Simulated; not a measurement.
Basis-set extrapolation for C2H2Cl4, SMILES `ClCC(Cl)(Cl)Cl` (PBE0-D4/def2-TZVP geometry, frozen core). Multiplicity 1, RHF reference.

```
                       def2-TZVPP    def2-QZVPP
                 HF  -1914.950877  -1915.004934
    MP2 correlation     -1.101419     -1.202836
CCSD(T) correlation     -1.218789       not run
```

Energies in hartree. Use E(X) = E(∞) + A·exp(−7.88·√X) for Hartree–Fock and E(X) = E(∞) + B·X^(−2.97) for correlation, with X = 3 and 4, and add CCSD(T) minus MP2 of the smaller set to the MP2 limit.

Task: What is the CCSD(T) energy at the basis-set limit?

Result: HF limit: -1915.004934 + (-0.054057) × 0.13774 = -1915.01238. MP2 limit: -1.202836 + (-0.101417) × 0.74074 = -1.27796. Higher-order term: -1.218789 − (-1.101419) = -0.11737. Total: -1916.40771 hartree, 149.4 kcal/mol below CCSD(T)/def2-TZVPP.

Wall times of runs on this molecule (8 atoms): PBE0-D4/def2-TZVPP single point, 5 s; CCSD(T)/def2-TZVPP single point, 4 min. They ran on 4 threads of Arm Neoverse V1. The hosts were shared, so the times are rough. The program was a development build.
